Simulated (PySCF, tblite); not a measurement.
# ClHSSi: diradical character, part 3 of 3

tblite 0.8.0 and PySCF 2.14.0. Atoms count from 0. The steps go on from the part before.

### Step 17. Diradical character: M06-2X/def2-TZVP, geometry of multiplicity 1

The job: settings as JSON, then the geometry in Å.

```
{"job": {"kind": "bs", "xc": "M06-2X", "basis": "def2-TZVP", "rks": true, "grid": 2}, "charge": 0, "high_spin_multiplicity": 3}
Si     0.777387     0.668631     0.853317
Cl     1.658794    -0.180703    -0.861061
S     -1.277781     0.092828     0.566334
H     -1.137932    -0.571210    -0.604299
```

With the program's defaults for keys left out, this is: M06-2X/def2-TZVP high-spin, broken-symmetry and restricted single points, gas phase.

Output:

```text
high-spin state, multiplicity 3
final grid: 40792 points
cycle   1  E = -1148.4243072349  dE = -1.937e-02  |g| = 5.976e-02  |ddm| = 2.747e-01
cycle   2  E = -1148.4266777246  dE = -2.370e-03  |g| = 3.251e-02  |ddm| = 1.331e-01
cycle   3  E = -1148.4273466813  dE = -6.690e-04  |g| = 1.534e-02  |ddm| = 4.615e-02
cycle   4  E = -1148.4274780356  dE = -1.314e-04  |g| = 1.955e-03  |ddm| = 1.387e-02
cycle   5  E = -1148.4274823657  dE = -4.330e-06  |g| = 5.341e-04  |ddm| = 3.954e-03
cycle   6  E = -1148.4274827755  dE = -4.098e-07  |g| = 2.327e-04  |ddm| = 1.208e-03
cycle   7  E = -1148.4274828312  dE = -5.575e-08  |g| = 7.288e-05  |ddm| = 3.858e-04
cycle   8  E = -1148.4274828389  dE = -7.614e-09  |g| = 3.055e-05  |ddm| = 1.610e-04
converged SCF energy = -1148.4274828389

broken-symmetry state, M_S = 0, start: spins of the second site flipped
final grid: 40792 points
cycle   1  E = -1148.4825741819  dE = -6.793e-02  |g| = 6.951e-02  |ddm| = 5.375e-01
cycle   2  E = -1148.5007859413  dE = -1.821e-02  |g| = 4.091e-02  |ddm| = 2.406e-01
cycle   3  E = -1148.5102780918  dE = -9.492e-03  |g| = 2.959e-02  |ddm| = 1.925e-01
cycle   4  E = -1148.5150615621  dE = -4.783e-03  |g| = 1.902e-02  |ddm| = 1.535e-01
cycle   5  E = -1148.5169973108  dE = -1.936e-03  |g| = 1.018e-02  |ddm| = 1.083e-01
cycle   6  E = -1148.5175218778  dE = -5.246e-04  |g| = 5.297e-03  |ddm| = 6.123e-02
cycle   7  E = -1148.5176342850  dE = -1.124e-04  |g| = 2.493e-03  |ddm| = 3.425e-02
cycle   8  E = -1148.5176451693  dE = -1.088e-05  |g| = 6.355e-04  |ddm| = 9.596e-03
cycle   9  E = -1148.5176459440  dE = -7.747e-07  |g| = 2.641e-04  |ddm| = 2.535e-03
cycle  10  E = -1148.5176460059  dE = -6.183e-08  |g| = 7.154e-05  |ddm| = 8.169e-04
cycle  11  E = -1148.5176460184  dE = -1.253e-08  |g| = 1.733e-05  |ddm| = 2.159e-04
cycle  12  E = -1148.5176460188  dE = -4.488e-10  |g| = 5.938e-06  |ddm| = 4.077e-05
converged SCF energy = -1148.5176460188

<S^2> high spin = 2.0054, broken symmetry = 0.0000
E(HS) - E(BS) = 19788.53 cm-1
J_noodleman = -19788.53 cm-1
J_unprojected = -9894.27 cm-1
J_yamaguchi = -9867.55 cm-1

restricted closed-shell singlet
final grid: 40792 points
cycle   1  E = -1148.5168967719  dE = -8.695e-03  |g| = 4.885e-02  |ddm| = 2.977e-01
cycle   2  E = -1148.5174441170  dE = -5.473e-04  |g| = 2.497e-02  |ddm| = 5.897e-02
cycle   3  E = -1148.5176214815  dE = -1.774e-04  |g| = 7.052e-03  |ddm| = 2.390e-02
cycle   4  E = -1148.5176423509  dE = -2.087e-05  |g| = 1.925e-03  |ddm| = 1.022e-02
cycle   5  E = -1148.5176454137  dE = -3.063e-06  |g| = 1.228e-03  |ddm| = 4.292e-03
cycle   6  E = -1148.5176460044  dE = -5.907e-07  |g| = 1.540e-04  |ddm| = 1.925e-03
cycle   7  E = -1148.5176460175  dE = -1.308e-08  |g| = 4.158e-05  |ddm| = 3.044e-04
cycle   8  E = -1148.5176460187  dE = -1.202e-09  |g| = 2.209e-05  |ddm| = 1.085e-04
converged SCF energy = -1148.5176460187
```

Run time: 28 s. Hardware: 1 thread of Arm Neoverse N1, shared host; peak memory 0.42 GiB.

The broken-symmetry state collapsed to a closed shell, so its J has no meaning.

Key values:

```tsv
quantity	value
closed shell less high spin	-56.6 kcal/mol
```

### Step 18. Diradical character: CASSCF and SC-NEVPT2/def2-TZVP (2,2), geometry of multiplicity 1

The job: settings as JSON, then the geometry in Å.

```
{"job": {"kind": "cas", "basis": "def2-TZVP", "active": "magnetic", "max": 8, "thr": 0.02}, "charge": 0, "high_spin_multiplicity": 3}
Si     0.777387     0.668631     0.853317
Cl     1.658794    -0.180703    -0.861061
S     -1.277781     0.092828     0.566334
H     -1.137932    -0.571210    -0.604299
```

With the program's defaults for keys left out, this is: CASSCF and SC-NEVPT2/def2-TZVP spin states, gas phase.

Output:

```text
start orbitals: natural orbitals of the high-spin HF determinant (converged)
active space: 2 electrons in 2 orbitals, 23 closed; orbitals optimised for multiplicities 3 1
macro   0  E = -1146.5952687181  dE =  0.000e+00  |g| = 1.302e-01
macro   1  E = -1146.5980601594  dE = -2.791e-03  |g| = 3.863e-02
macro   2  E = -1146.5985760450  dE = -5.159e-04  |g| = 1.737e-02
macro   3  E = -1146.5986290244  dE = -5.298e-05  |g| = 6.573e-03
macro   4  E = -1146.5986403113  dE = -1.129e-05  |g| = 2.153e-03
macro   5  E = -1146.5986411740  dE = -8.628e-07  |g| = 7.877e-04
macro   6  E = -1146.5986412928  dE = -1.188e-07  |g| = 2.454e-04
macro   7  E = -1146.5986413061  dE = -1.337e-08  |g| = 1.104e-04
CASSCF converged, mean energy = -1146.5986413061
2S+1 = 3  root 0  E(CAS) = -1146.55814740  E(NEVPT2) = -1146.98522908  occupations 1.000 1.000
2S+1 = 1  root 0  E(CAS) = -1146.63913521  E(NEVPT2) = -1147.07719275  occupations 1.919 0.081
2S+1 = 1  root 1  E(CAS) = -1146.41750502  E(NEVPT2) = -1146.92031713  occupations 1.001 0.999
2S+1 = 1  root 2  E(CAS) = -1146.28293833  E(NEVPT2) = -1146.78218750  occupations 1.919 0.081
D(spin-spin) = -0.2692 cm-1, E/D = 0.104
D(spin-orbit) = 0.0134 cm-1, D(total) = -0.2759 cm-1, E/D = 0.126
```

It took 6.4 s on 1 thread of Arm Neoverse N1, shared host; peak memory 0.42 GiB.

In short:

```tsv
quantity	value
low less high spin (NEVPT2)	-57.7 kcal/mol
diradical index y0	0.08
zero-field D	-0.276 cm⁻¹
```

### Step 19. Diradical character: HF/def2-TZVP, X2C, geometry of multiplicity 1

The job: settings as JSON, then the geometry in Å.

```
{"job": {"kind": "bs", "xc": "HF", "basis": "def2-TZVP", "rks": true, "grid": 1, "x2c": true}, "charge": 0, "high_spin_multiplicity": 3}
Si     0.777387     0.668631     0.853317
Cl     1.658794    -0.180703    -0.861061
S     -1.277781     0.092828     0.566334
H     -1.137932    -0.571210    -0.604299
```

Method: HF/def2-TZVP high-spin, broken-symmetry and restricted single points, scalar X2C, gas phase.

Output:

```text
high-spin state, multiplicity 3
final grid: 21520 points
cycle   1  E = -1149.2460256301  dE =  1.402e-01  |g| = 2.572e-01  |ddm| = 1.410e+00
cycle   2  E = -1149.3027913535  dE = -5.677e-02  |g| = 1.284e-01  |ddm| = 4.931e-01
cycle   3  E = -1149.3151026537  dE = -1.231e-02  |g| = 4.438e-02  |ddm| = 1.482e-01
cycle   4  E = -1149.3191344495  dE = -4.032e-03  |g| = 1.668e-02  |ddm| = 1.214e-01
cycle   5  E = -1149.3199637070  dE = -8.293e-04  |g| = 7.852e-03  |ddm| = 5.514e-02
cycle   6  E = -1149.3201639686  dE = -2.003e-04  |g| = 4.491e-03  |ddm| = 2.386e-02
cycle   7  E = -1149.3202486978  dE = -8.473e-05  |g| = 1.962e-03  |ddm| = 2.014e-02
cycle   8  E = -1149.3202628017  dE = -1.410e-05  |g| = 8.454e-04  |ddm| = 8.812e-03
cycle   9  E = -1149.3202650808  dE = -2.279e-06  |g| = 3.612e-04  |ddm| = 3.178e-03
cycle  10  E = -1149.3202654934  dE = -4.126e-07  |g| = 1.588e-04  |ddm| = 1.204e-03
cycle  11  E = -1149.3202655711  dE = -7.769e-08  |g| = 7.501e-05  |ddm| = 5.247e-04
cycle  12  E = -1149.3202655888  dE = -1.771e-08  |g| = 3.495e-05  |ddm| = 2.367e-04
cycle  13  E = -1149.3202655925  dE = -3.729e-09  |g| = 1.559e-05  |ddm| = 1.078e-04
converged SCF energy = -1149.3202655925

broken-symmetry state, M_S = 0, start: spins of the second site flipped
final grid: 21520 points
cycle   1  E = -1149.3521863850  dE = -5.113e-02  |g| = 7.120e-02  |ddm| = 3.334e-01
cycle   2  E = -1149.3681047455  dE = -1.592e-02  |g| = 4.453e-02  |ddm| = 1.740e-01
cycle   3  E = -1149.3790132630  dE = -1.091e-02  |g| = 2.297e-02  |ddm| = 2.171e-01
cycle   4  E = -1149.3819878548  dE = -2.975e-03  |g| = 1.387e-02  |ddm| = 1.130e-01
cycle   5  E = -1149.3835961916  dE = -1.608e-03  |g| = 7.184e-03  |ddm| = 1.151e-01
cycle   6  E = -1149.3841071097  dE = -5.109e-04  |g| = 3.909e-03  |ddm| = 7.104e-02
cycle   7  E = -1149.3843161672  dE = -2.091e-04  |g| = 2.192e-03  |ddm| = 5.206e-02
cycle   8  E = -1149.3844240824  dE = -1.079e-04  |g| = 1.132e-03  |ddm| = 4.880e-02
cycle   9  E = -1149.3844626452  dE = -3.856e-05  |g| = 6.763e-04  |ddm| = 3.212e-02
cycle  10  E = -1149.3844777666  dE = -1.512e-05  |g| = 4.741e-04  |ddm| = 2.046e-02
cycle  11  E = -1149.3844883369  dE = -1.057e-05  |g| = 2.961e-04  |ddm| = 2.257e-02
cycle  12  E = -1149.3844938507  dE = -5.514e-06  |g| = 1.699e-04  |ddm| = 2.048e-02
cycle  13  E = -1149.3844960590  dE = -2.208e-06  |g| = 9.085e-05  |ddm| = 1.457e-02
cycle  14  E = -1149.3844970221  dE = -9.632e-07  |g| = 5.625e-05  |ddm| = 1.088e-02
cycle  15  E = -1149.3844975171  dE = -4.950e-07  |g| = 3.812e-05  |ddm| = 9.847e-03
cycle  16  E = -1149.3844976469  dE = -1.298e-07  |g| = 3.037e-05  |ddm| = 4.331e-03
cycle  17  E = -1149.3844977879  dE = -1.409e-07  |g| = 1.343e-05  |ddm| = 9.551e-03
cycle  18  E = -1149.3844977993  dE = -1.142e-08  |g| = 4.635e-06  |ddm| = 3.217e-03
cycle  19  E = -1149.3844977998  dE = -4.975e-10  |g| = 2.320e-06  |ddm| = 7.737e-04
converged SCF energy = -1149.3844977998

<S^2> high spin = 2.0085, broken symmetry = 0.0056
E(HS) - E(BS) = 14097.34 cm-1
J_noodleman = -14097.34 cm-1
J_unprojected = -7048.67 cm-1
J_yamaguchi = -7038.38 cm-1

restricted closed-shell singlet
final grid: 21520 points
cycle   1  E = -1149.3831657330  dE = -9.042e-03  |g| = 3.769e-02  |ddm| = 3.102e-01
cycle   2  E = -1149.3841951128  dE = -1.029e-03  |g| = 1.564e-02  |ddm| = 7.329e-02
cycle   3  E = -1149.3844421191  dE = -2.470e-04  |g| = 6.755e-03  |ddm| = 3.244e-02
cycle   4  E = -1149.3844923317  dE = -5.021e-05  |g| = 1.906e-03  |ddm| = 1.511e-02
cycle   5  E = -1149.3844968485  dE = -4.517e-06  |g| = 5.260e-04  |ddm| = 4.859e-03
cycle   6  E = -1149.3844971587  dE = -3.103e-07  |g| = 1.826e-04  |ddm| = 1.326e-03
cycle   7  E = -1149.3844972032  dE = -4.446e-08  |g| = 6.569e-05  |ddm| = 5.193e-04
cycle   8  E = -1149.3844972079  dE = -4.749e-09  |g| = 1.914e-05  |ddm| = 1.801e-04
converged SCF energy = -1149.3844972079
```

Wall time 7.6 s (1 thread of Arm Neoverse N1, shared host); peak memory 0.42 GiB.

The broken-symmetry state collapsed to a closed shell, so its J has no meaning.

Key values:

```tsv
quantity	value
closed shell less high spin	-40.3 kcal/mol
```

### Step 20. Spin gaps side by side

J for H = −2J S1·S2; the gap is low spin less high spin (projected; unprojected where the broken-symmetry state collapsed; or NEVPT2):

```tsv
step	level	geometry	J (cm⁻¹)	gap (kcal/mol)	time
5	CASSCF and SC-NEVPT2/def2-TZVP (2,2)	geometry of multiplicity 3	–	-29.1	6.8 s
7	HF/def2-TZVP	geometry of multiplicity 3	-3271	-18.8	4 s
8	PBE/def2-TZVP	geometry of multiplicity 3	–	-24.3	16 s
9	M06-2X/def2-TZVP	geometry of multiplicity 3	–	-25.9	29 s
10	CASSCF and SC-NEVPT2/def2-TZVP (2,2)	geometry of multiplicity 3	–	-29.1	6.3 s
11	HF/def2-TZVP, X2C	geometry of multiplicity 3	-3331	-19.2	6.8 s
13	CASSCF and SC-NEVPT2/def2-TZVP (2,2)	geometry of multiplicity 1	–	-57.7	6.7 s
15	HF/def2-TZVP	geometry of multiplicity 1	–	-39.9	4.6 s
16	PBE/def2-TZVP	geometry of multiplicity 1	–	-55.2	14 s
17	M06-2X/def2-TZVP	geometry of multiplicity 1	–	-56.6	28 s
18	CASSCF and SC-NEVPT2/def2-TZVP (2,2)	geometry of multiplicity 1	–	-57.7	6.4 s
19	HF/def2-TZVP, X2C	geometry of multiplicity 1	–	-40.3	7.6 s
```

CASSCF times leave out a start SCF that an earlier step had already made.

### Step 21. Results

This closing draws on all 3 parts.

```
                                                                                              quantity                               value
low less high spin (NEVPT2) (step 5, CASSCF and SC-NEVPT2/def2-TZVP (2,2), geometry of multiplicity 3)                      -29.1 kcal/mol
         diradical index y0 (step 5, CASSCF and SC-NEVPT2/def2-TZVP (2,2), geometry of multiplicity 3)                                0.14
               zero-field D (step 5, CASSCF and SC-NEVPT2/def2-TZVP (2,2), geometry of multiplicity 3)                         -0.217 cm⁻¹
                 relaxed multiplicity 1 less 3 (PBE0-D3(BJ)/def2-SVP, unprojected, ⟨S²⟩ 0.00 and 2.00)                      -42.0 kcal/mol
                                                                                                  runs  0 failed, 1 ended on unsound input
```

What this shows: Step 6 is set aside for J and the spin gap: the orbitals were optimised for multiplicity 3 alone, so the other state lies too high. At the multireference level the electrons (geometry of multiplicity 3) pair up, so the J of the broken-symmetry determinants there is a formal number. In steps 5, 10, 13, 18 y0 is under 0.15: in the low-spin state the magnetic electrons pair up in one orbital, so J is a formal number and only the gap is given.
